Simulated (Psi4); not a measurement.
**PBE/def2-TZVP run of SiH2F2 (SiF2H2)**

What is the vertical singlet–triplet gap of SiH2F2 (SiF2H2) at PBE/def2-TZVP? 

Program for the calculation: Psi4 1.11.

2 further runs of the same task are left out: 2 set aside as unsound or not needed.

## Step 1: The system as given

SiH2F2 has 5 atoms, charge 0, and is taken as a singlet. SMILES: `[H][Si]([H])(F)F`. The shape is that of a GFN2-xTB optimisation.

Bond lengths: Si1–F2 1.594 Å, Si1–F3 1.594 Å, Si1–H4 1.442 Å, Si1–H5 1.443 Å. Angles: F2–Si1–F3 103.0°, F2–Si1–H4 107.9°, F2–Si1–H5 107.9°, F3–Si1–H4 107.9°, F3–Si1–H5 108.0°, H4–Si1–H5 120.8°.

## Step 2: Energy and forces at PBE/def2-TZVP

job.py

```python
import psi4

psi4.set_memory(1600000000)
psi4.set_num_threads(1)
psi4.set_output_file('run.log', False)

geom = psi4.geometry("""
0 1
Si    -0.091360     0.000560    -0.064290
F      0.009240    -0.018840     1.526500
F      1.436020     0.010630    -0.519740
H     -0.680140     1.257800    -0.455540
H     -0.673740    -1.250150    -0.486920
units angstrom
symmetry c1
""")

psi4.set_options({
    'basis': 'def2-TZVP',
    'reference': 'rks',
    'puream': True,
    'e_convergence': 1e-09,
    'd_convergence': 1e-08,
    'scf_type': 'pk',
    'dft_radial_points': 99,
    'dft_spherical_points': 590,
})

E, wfn = psi4.gradient('pbe', return_wfn=True)
psi4.oeprop(wfn, 'LOWDIN_CHARGES', 'DIPOLE', 'QUADRUPOLE')
print('gradient / Eh bohr^-1')
print(E.np.round(6))
print(f'energy = {wfn.energy():.10f} Eh')
```

Command:

```sh
$ python job.py
```

run.log:

```text
[...]
  Running in c1 symmetry.
[...]
  Nuclear repulsion =  119.076698466433129
[...]
  Multiplicity = 1
[...]
  Nalpha       = 17
  Nbeta        = 17
[...]
    Number of basis functions: 111
[...]
   @RKS iter   1:  -490.14425377395889   -2.90192e-01   5.57814e-03 DIIS/ADIIS
[...]
   @RKS iter  10:  -490.25772310249482   -8.81073e-12   6.60644e-09 DIIS
[...]
    Orbital Energies [Eh]
    ---------------------
    Doubly Occupied:
       1A    -65.464870     2A    -24.256495     3A    -24.256334
       4A     -5.107455     5A     -3.520106     6A     -3.518051
       7A     -3.514763     8A     -1.104636     9A     -1.084763
      10A     -0.522701    11A     -0.437140    12A     -0.424053
      13A     -0.419864    14A     -0.374796    15A     -0.370040
      16A     -0.361876    17A     -0.313985
[...]
  @RKS Final Energy:  -490.25772310249482
   => Energetics <=
    Nuclear Repulsion Energy =            119.0766984664331289
    One-Electron Energy =                -918.4649992570673476
    Two-Electron Energy =                 351.4814162627963015
    DFT Exchange-Correlation Energy =     -42.3508385746568692
    Empirical Dispersion Energy =           0.0000000000000000
    VV10 Nonlocal Energy =                  0.0000000000000000
    Total Energy =                       -490.2577231024948219
[...]
  -Total Gradient:
     Atom            X                  Y                   Z
    ------   -----------------  -----------------  -----------------
       1       -0.018021240869     0.000278425709    -0.012799947116
       2        0.006212968622     0.000163095969    -0.010791521563
       3       -0.008039199617    -0.000123515599     0.009640805059
       4        0.010086502032    -0.011494995394     0.006921979454
       5        0.009907739399     0.011175497601     0.007130902572
[...]
 Multipole Moments:
 ------------------------------------------------------------------------------------
     Multipole            Electronic (a.u.)      Nuclear  (a.u.)        Total (a.u.)
 ------------------------------------------------------------------------------------
 L = 1.  Multiply by 2.5417464519 to convert [e a0] to [Debye]
 Dipole X            :          2.0603851           -2.6380780           -0.5776929
 Dipole Y            :         -0.0116263            0.0149484            0.0033220
 Dipole Z            :          1.4328217           -1.8370770           -0.4042553
 Magnitude           :                                                    0.7050975
 L = 2.  Multiply by 1.3450342976 to convert [e a0^2] to [Debye ang]
 Quadrupole XX       :        -76.5379947           58.8700418          -17.6679529
 Quadrupole XY       :         -0.5132816            0.4977772           -0.0155044
[...]
```

Standard output:

```text
gradient / Eh bohr^-1
[[-0.018021  0.000278 -0.0128  ]
 [ 0.006213  0.000163 -0.010792]
 [-0.008039 -0.000124  0.009641]
 [ 0.010087 -0.011495  0.006922]
 [ 0.009908  0.011175  0.007131]]
energy = -490.2577231025 Eh
```

It took 16 s on 1 thread of Intel Xeon 6975P-C (Granite Rapids), shared host; peak memory 0.63 GiB.

## Step 3: The triplet: the energy at UPBE/def2-TZVP

run.py

```python
import psi4

psi4.set_memory(1600000000)
psi4.set_num_threads(1)
psi4.set_output_file('psi4.out', False)

m = psi4.geometry("""
0 3
Si    -0.17264538     0.00105825    -0.12149049
F      0.01746107    -0.03560244     2.88466693
F      2.71368451     0.02008779    -0.98216626
H     -1.28527833     2.37689752    -0.86084584
H     -1.27318408    -2.36244111    -0.92014544
units au
symmetry c1
no_reorient
no_com
""")

psi4.set_options({
    'basis': 'def2-TZVP',
    'reference': 'uks',
    'puream': True,
    'e_convergence': 1e-09,
    'd_convergence': 1e-08,
    'scf_type': 'pk',
    'dft_radial_points': 99,
    'dft_spherical_points': 590,
    'maxiter': 200,
})

e, wfn = psi4.energy('pbe', return_wfn=True)
print(f'total energy {e:.8f} hartree = {e * 27.211386:.5f} eV')
for k, v in sorted(psi4.core.scalar_variables().items()):
    print(f'{k:45s} {v:18.10f}')
```

Command:

```sh
$ python run.py
```

psi4.out:

```text
[...]
  Running in c1 symmetry.
[...]
  Nuclear repulsion =  119.076698482897328
[...]
  Multiplicity = 3
[...]
  Nalpha       = 18
  Nbeta        = 16
[...]
    Number of basis functions: 111
[...]
   @UKS iter   1:  -489.88472087675524   -3.06595e-02   5.13085e-03 DIIS/ADIIS
[...]
   @UKS iter  15:  -489.98525777810778   -9.09495e-13   2.07419e-09 DIIS
[...]
   @S^2 Observed:                2.002377130E+00
[...]
    Orbital Energies [Eh]
    ---------------------
    Alpha Occupied:
       1A    -65.485238     2A    -24.290703     3A    -24.290578
       4A     -5.127192     5A     -3.539680     6A     -3.537828
       7A     -3.535730     8A     -1.135321     9A     -1.115638
      10A     -0.563827    11A     -0.468644    12A     -0.463327
      13A     -0.460265    14A     -0.414674    15A     -0.405994
      16A     -0.387068    17A     -0.379634    18A     -0.067085
    Alpha Virtual:
      19A     -0.045886    20A      0.006496    21A      0.059467
      22A      0.092041    23A      0.096943    24A      0.158724
      25A      0.159248    26A      0.181198    27A      0.247325
[...]
  @UKS Final Energy:  -489.98525777810778
   => Energetics <=
    Nuclear Repulsion Energy =            119.0766984828973278
    One-Electron Energy =                -917.3931813919301703
    Two-Electron Energy =                 350.5729505236528212
    DFT Exchange-Correlation Energy =     -42.2417253927277159
    Empirical Dispersion Energy =           0.0000000000000000
    VV10 Nonlocal Energy =                  0.0000000000000000
    Total Energy =                       -489.9852577781077798
[...]
 Multipole Moments:
 ------------------------------------------------------------------------------------
     Multipole            Electronic (a.u.)      Nuclear  (a.u.)        Total (a.u.)
 ------------------------------------------------------------------------------------
 L = 1.  Multiply by 2.5417464519 to convert [e a0] to [Debye]
 Dipole X            :        -19.8741495           19.6048125           -0.2693370
 Dipole Y            :          0.1114258           -0.1103599            0.0010659
 Dipole Z            :        -13.8248975           13.6406479           -0.1842496
 Magnitude           :                                                    0.3263303
[...]
```

The script printed:

```text
total energy -489.98525778 hartree = -13333.17798 eV
CURRENT ENERGY                                   -489.9852577781
CURRENT REFERENCE ENERGY                         -489.9852577781
DD SOLVATION ENERGY                                 0.0000000000
DFT FUNCTIONAL TOTAL ENERGY                      -489.9852577781
DFT TOTAL ENERGY                                 -489.9852577781
DFT VV10 ENERGY                                     0.0000000000
DFT XC ENERGY                                     -42.2417253927
GRID ELECTRONS ALPHA                               17.9999986619
GRID ELECTRONS BETA                                15.9999988797
GRID ELECTRONS TOTAL                               33.9999975416
NUCLEAR REPULSION ENERGY                          119.0766984829
ONE-ELECTRON ENERGY                              -917.3931813919
PCM POLARIZATION ENERGY                             0.0000000000
PE ENERGY                                           0.0000000000
SCF ITERATION ENERGY                             -489.9852577781
SCF ITERATIONS                                     15.0000000000
SCF TOTAL ENERGY                                 -489.9852577781
TWO-ELECTRON ENERGY                               350.5729505237
XC GRID RADIAL POINTS                              99.0000000000
XC GRID SPHERICAL POINTS                          590.0000000000
XC GRID TOTAL POINTS                           281258.0000000000
```

Run time: 18 s. Hardware: 1 thread of Intel Xeon 6975P-C (Granite Rapids), shared host; peak memory 0.64 GiB.

## Step 4: Results

Level: PBE/def2-TZVP.

| quantity | value |
| --- | --- |
| singlet: total energy | -490.25772 Eh |
| singlet: dipole moment | 1.79 D |
| singlet: HOMO energy | -8.54 eV |
| singlet: LUMO energy | -0.81 eV |
| singlet: HOMO–LUMO gap | 7.73 eV |
| singlet: largest force on an atom | 1.137 eV/Å |
| triplet: total energy | -489.98526 Eh |
| triplet: dipole moment | 0.83 D |
| triplet: HOMO energy (highest over α and β) | -1.83 eV |
| triplet: ⟨S²⟩ | 2.002 |
| vertical energy of the triplet above the singlet | 7.414 eV |

What this shows: At this shape the triplet lies 7.41 eV (171 kcal/mol) above the singlet. The largest force (singlet) is 1.14 eV/Å: the shape isn't a stationary point for this species at this level.
